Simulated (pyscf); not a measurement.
Structures and frequencies: ωB97X-D3(BJ)/def2-SVP in PySCF.

Q: O=Ta(OH)(Cl)–Cl + hydrogen (H₂) → HO–TaH(OH)(Cl)–Cl
Surface: singlet. Broken: H–H. Formed: H–O, H–Ta. Give ΔE‡ and ΔE from PBE0-D3(BJ)/def2-TZVP, relative to the separated reactants.

A: ΔE‡ = 30.2 kcal/mol, ΔE = +7.5 kcal/mol. ωB97M-D3(BJ)/def2-TZVP gives 33.9 kcal/mol and +8.7 kcal/mol. Zero-point energy shifts the barrier by +2.3 kcal/mol. It is an addition across a multiple bond or ene-type step, with an imaginary mode of 1553i cm⁻¹. At the saddle there is also a short H–Ta contact that neither side keeps. This is the saddle that the search found; another between the same sides may lie lower. Elements past Kr carry the def2 core potentials, without spin-orbit coupling.
